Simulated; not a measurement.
# Relaxing GaIr3

Level of theory: DFT PBE, scalar-relativistic, plane waves, PAW.

The start puts GaIr3 on the Na3As structure type (P6_3/mmc, No. 194), with Ga in place of As, Ir in place of Na, at a guessed volume.

Input of the last, converged step (default PAW datasets):

```yaml
crystal:
  lattice:
    - [4.2797397183, 0.0, 0.0]
    - [-2.1398698592, 3.7063633177, 0.0]
    - [0.0, 0.0, 7.7877397282]
  atoms:
    - { symbol: Ga, position: [0.3333333333, 0.6666666667, 0.25] }
    - { symbol: Ga, position: [0.6666666667, 0.3333333333, 0.75] }
    - { symbol: Ir, position: [0.0, 0.0, 0.25] }
    - { symbol: Ir, position: [0.0, 0.0, 0.75] }
    - { symbol: Ir, position: [0.3333333333, 0.6666666667, 0.582240676] }
    - { symbol: Ir, position: [0.6666666667, 0.3333333333, 0.082240676] }
    - { symbol: Ir, position: [0.3333333333, 0.6666666667, 0.917759324] }
    - { symbol: Ir, position: [0.6666666667, 0.3333333333, 0.417759324] }
basis:
  ecutwfc: 420
kpoints:
  mp_grid: { grid: [12, 12, 6] }
hamiltonian:
  xc: pbe
scf:
  occupations: { method: gaussian, width: 0.1 }
output:
  forces: true
  stress: true
  eigenvalues: true
relax:
  adjacent_minimum: "off"
  f_tol: 0.01
  max_steps: 80
  cell: { stress_tol: 0.05 }
```

Launched as:

```bash
dft run input.yaml --threads 1 --pin off --max-ram 2560MiB --backend cpu --events-out ev --progress --plain --runs-dir out
```

It took 2.9 min on 1 thread of Intel(R) Xeon(R) Platinum 8375C CPU @ 2.90GHz (Ice Lake) (shared host), peak memory 0.81 GiB.

The program printed at the end:

```
SCF converged after 8 iterations
Free energy (F): -79174.862103 eV
Harris-Foulkes:  -79174.862103 eV  (|F-HF|=0.00e0)
Internal energy: -79174.800666 eV  (E = F + TS)
E sigma→0 (E₀):  -79174.831385 eV
Entropy (-TS):   -0.061438 eV (-7.680 meV/atom)
Fermi energy:    19.758956 eV
--- Per-component energies (eV) ---
  E_band       = -803.358747
  E_kinetic    = 3975.284950
  E_local      = -10907.494648  (includes V_loc(G=0)·N_el)
  E_nonlocal   = 1292.805841
  E_hartree    = 4484.356339
  E_xc         = -1743.408579
  E_vxc        = -1913.049676  (∫ρ·V_xc dr)
  E_paw        = -59322.165632  (= ΣΔE_a)
  E_vpaw       = -2219.618071  (= ΣTr[D̂ρ^β])
  E_aug_tail   = 0.000176  (compensation charges beyond the density's cutoff)
  E_ewald      = -16954.179111
  E_smearing   = -0.061438  (= −TS)
  E_closure    = 0.000000  (closes the sum)
  Σ components = -79174.862103   (vs F -79174.862103, Δ=0.00e0)
--- Forces (eV/Å), atoms counted from 1 ---
  atom   1  Ga     0.00000000     0.00000000     0.00000000
  atom   2  Ga     0.00000000     0.00000000     0.00000000
  atom   3  Ir     0.00000000     0.00000000     0.00000000
  atom   4  Ir     0.00000000     0.00000000     0.00000000
  atom   5  Ir     0.00000000     0.00000000    -0.00010023
  atom   6  Ir     0.00000000     0.00000000    -0.00010023
  atom   7  Ir     0.00000000     0.00000000     0.00010023
  atom   8  Ir     0.00000000     0.00000000     0.00010023
  max |Σ_I F_I| component: 6.48e-17 eV/Å
--- Stress (GPa, compression-positive) ---
       -0.005098       0.000000       0.000000
        0.000000      -0.005098       0.000000
        0.000000       0.000000       0.001432
  P = ⅓ Tr σ = -0.0029 GPa (-0.029 kbar)
--- Relaxed structure (5 steps of the walk, 5 accepted, 1 SCFs on fresh bases) ---
  F+E_penalty+E_count = -79174.86210343 eV   max|allowed force component| = 1.002e-4 eV/Å   (the final SCF, on the basis selected at the relaxed cell)
  cell:  # Å, volume = 123.7626 Å³
    - [4.280485, 0.000000, 0.0]
    - [-2.140242, 3.707009, 0.0]
    - [0.0, 0.0, 7.799612]
  atoms:
    - { symbol: Ga, position: [0.333333, 0.666667, 0.25] }
    - { symbol: Ga, position: [0.666667, 0.333333, 0.75] }
    - { symbol: Ir, position: [0.000000, 0.000000, 0.25] }
    - { symbol: Ir, position: [0.000000, 0.000000, 0.75] }
    - { symbol: Ir, position: [0.333333, 0.666667, 0.583525] }
    - { symbol: Ir, position: [0.666667, 0.333333, 0.083525] }
    - { symbol: Ir, position: [0.333333, 0.666667, 0.916475] }
    - { symbol: Ir, position: [0.666667, 0.333333, 0.416475] }
```

Total energies depend on the potentials used, so only differences within one code and one set of settings carry meaning.

The result has space group P6_3/mmc (No. 194). Ga has 5 Ir at 2.47–2.60 Å and 6 Ir at 2.79 Å; Ir on Wyckoff site b (2 atoms of the primitive cell) has 3 Ga at 2.47 Å and 6 Ir at 2.79 Å; Ir on Wyckoff site f (4 atoms of the primitive cell) is coordinated by 1 Ir at 2.60 Å, 1 Ga at 2.60 Å, 3 Ga at 2.79 Å and 6 Ir at 2.79 Å.

Against the elements it lies at 0.39 eV/atom. The zero of energy is the elements' standard structures at the same level; no fitted shifts are applied.

The k mesh leaves about 4 meV/atom of noise in metals. Spin–orbit coupling is left out.

Symmetry constrained the relaxation, so the result can be a saddle point.